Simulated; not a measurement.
We consider rutile PbO2, described by rVV10 (plane waves, PAW).

Settings: plane-wave cutoff 520 eV, 12×12×16 k mesh (along the axes of the cell as run), Fermi–Dirac smearing 0.05 eV, scalar-relativistic PAW data made under PBE.

Shape and atoms are relaxed at each volume.

Pressure at four volumes; x = ln(V/14.948 Å³). One pressure is withheld.

```
V (Å³/atom)        x  P (GPa)
-----------  -------  -------
14.350       -0.0408        ?
14.649       -0.0202     2.36
14.948        0.0000     0.00
15.546        0.0392    -3.90
```

Problem. Pass a parabola P(x) through the three rows shown, estimate the bulk modulus and its pressure derivative near zero pressure, and predict the withheld pressure.

Solution. Slopes between the rows: (0.00 − (2.36))/(0.0000 − (-0.0202)) = -116.83 and (-3.90 − (0.00))/(0.0392 − (0.0000)) = -99.49 GPa. Their difference over the span 0.0594 is c = 17.34/0.0594 = 291.9 GPa, so P(x) = 2.36 + (-116.83)(x − (-0.0202)) + 291.9 (x − (-0.0202))(x − (0.0000)). At the middle row B = −dP/dx = −[-116.83 + 291.9 × 0.0202] = 110.9 GPa, and B′ = dB/dP = 2c/B = 5.3. At x = -0.0408 the parabola gives 5.01 GPa; the run gives 5.05 GPa. The Birch–Murnaghan fit to the energies at all volumes has B0 = 111 GPa and B′ = 5.6.

Note: the bulk modulus comes from volumes at which shape and atoms were relaxed.

Spin–orbit coupling is not included; it can shift volumes and moduli of such heavy elements.
